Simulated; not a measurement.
Species: C₃H₃F₃, charge 0, multiplicity 1. SMILES: FC(F)(F)C=C
Coordinates optimised at B3LYP-D3(BJ)/def2-TZVP:
```
C
C 1 1.3220
H 2 1.0815 1 120.86
H 2 1.0816 3 117.53 1 -180.00
H 1 1.0828 2 122.61 3 0.00
C 1 1.4944 5 113.90 2 -180.00
F 6 1.3446 1 113.25 5 -180.00
F 6 1.3522 7 107.28 1 122.91
F 6 1.3522 7 107.28 8 114.18
```
Charge 0, spin multiplicity 1.

PBE beside other levels, property by property. Cores are frozen in the correlated levels unless marked. Open shells are spin-unrestricted. No spin-orbit coupling. No relativistic terms. CBS marks a two-point X^-3 extrapolation of the correlation energy; Hartree-Fock from the larger set. The bracket is a focal-point correction in the basis named. Rows marked 298 K are enthalpies with B3LYP-D3(BJ) harmonic zero-point and thermal terms. Enthalpies of formation rest on the atoms' values in the G2/97 table (older ones for B and Si), with no core term in the frozen-core levels. Vertical energies are electronic, to the SCF solution reached for that spin. Frequencies are from the program. The coupled-cluster column is a level with limits of its own: (a) RI-MP2/CBS(aug-cc-pVTZ,aug-cc-pVQZ)+[CCSD(T)-MP2]/aug-cc-pVTZ; (b) CCSD(T)/CBS(aug-cc-pVTZ,aug-cc-pVQZ).

| property | PBE/def2-TZVPD | r2SCAN-D4/def2-TZVPD (unnamed code + dftd4) | B3LYP-D3(BJ)/def2-TZVPD (unnamed code + dftd3) | RI-MP2/CBS(aug-cc-pVTZ,aug-cc-pVQZ) | coupled cluster | measured |
|---|---|---|---|---|---|---|
| enthalpy of formation at 298 K by atomisation (kcal/mol) | -182.1 | -155.3 | -146.1 | -181.0 | -150.4 (b) | -146.8 |
| vertical triplet-singlet gap (eV) | 4.50 | 4.20 | 4.48 | 4.79 | 4.68 (a) | - |
| vertical ionisation energy to the doublet (eV) | 11.17 | 11.15 | 11.31 | 11.69 | 11.61 (a) | - |

Measured values: CRC Handbook, as tabulated in the package chemicals; they hold spin-orbit effects, and any other conformers, which all levels lack, and core correlation, which the frozen-core levels lack. This is an older compilation, not checked against later work.

As the rows show:
- enthalpy of formation at 298 K by atomisation: PBE lies 35.3 kcal/mol below the measured value.
- vertical triplet-singlet gap: PBE lies 0.18 eV below coupled cluster.
- vertical ionisation energy to the doublet: PBE lies 0.44 eV below coupled cluster.
